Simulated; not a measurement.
A nudged elastic band was laid between two geometries of C3H6O2 (11 atoms, charge 0, multiplicity 1).

The calculation used RKS revPBE-D4/def2-SVP.

| Item | Value |
| --- | --- |
| movable images | 5 |
| climbing image | yes |
| spring | 5.0 eV/Å² |
| optimiser | quadratic models (default) |
| start path | through a guess of the saddle point |
| force threshold | 0.03 eV/Å |
| iteration limit | 60 |
| end points | relaxed |

Initial state:

```xyz
11
Properties=species:S:1:pos:R:3
C -1.373 0.789 0.630
O -0.652 1.174 -0.524
C 0.428 0.401 -0.859
C 0.888 -0.696 -0.209
O 2.002 -1.365 -0.681
H -2.202 1.513 0.751
H -0.733 0.812 1.544
H -1.797 -0.238 0.529
H 0.930 0.771 -1.766
H 0.411 -1.094 0.700
H 2.163 -2.122 -0.093
```

Final state:

```xyz
11
Properties=species:S:1:pos:R:3
C -1.386 0.832 0.600
O -0.569 1.093 -0.528
C 0.476 0.232 -0.736
C 0.825 -0.847 0.010
O 1.889 -1.678 -0.250
H -2.171 1.611 0.618
H -0.802 0.878 1.550
H -1.867 -0.173 0.535
H 1.048 0.520 -1.635
H 0.282 -1.165 0.911
H 2.340 -1.359 -1.055
```

Problem. What changes between the two ends?

Solution. No bond is made or broken. The dihedral C3–C4–O5–H11 goes from -179 to 0°.

Problem. Give the energies along the band, and the barrier.

Solution. The forces met the threshold. The highest image is number 3 of 0 to 6, 0.069 eV above the first end and 0.128 eV above the last; the last end lies 0.059 eV below the first. A vibrational analysis at the climbing image gives one clearly imaginary mode, 318i cm⁻¹: a first-order saddle point.

```
image  path coordinate (Å)  energy (eV)  dihedral C3–C4–O5–H11 (°)
    0                 0.00        0.000                       -179
    1                 0.41       -0.001                       -145
    2                 0.83        0.033                       -115
    3                 1.24        0.069                        -80
    4                 1.58        0.028                        -47
    5                 1.93       -0.041                        -16
    6                 2.27       -0.059                          0
```

Problem. What is the geometry of the highest image?

Solution. 
```xyz
11
Properties=species:S:1:pos:R:3:forces:R:3
C -1.402 0.802 0.603 0.00 0.00 0.00
O -0.651 1.060 -0.574 0.00 0.00 0.00
C 0.465 0.304 -0.766 0.00 0.00 0.00
C 0.947 -0.692 0.019 0.00 0.00 0.00
O 2.133 -1.347 -0.297 0.00 0.00 0.00
H -2.261 1.499 0.595 0.00 0.00 0.00
H -0.795 0.976 1.521 0.00 0.00 0.00
H -1.777 -0.247 0.625 0.00 0.00 0.00
H 0.990 0.589 -1.693 0.00 0.00 0.00
H 0.477 -0.991 0.972 0.00 0.00 0.00
H 1.939 -2.009 -0.985 0.00 0.00 0.00
```

Problem. What are the harmonic wavenumbers there?

Solution. 318i, 175, 239, 271, 364, 393, 620, 747, 895, 963, 1095, 1135, 1163, 1213, 1239, 1276, 1294, 1413, 1419, 1437, 1670, 2920, 2991, 3077, 3083, 3123, 3687 cm⁻¹.

Time of the run: 39 s on 2 threads of Intel(R) Xeon(R) 6975P-C (Granite Rapids), with other jobs on the host, peak memory 0.15 GiB.
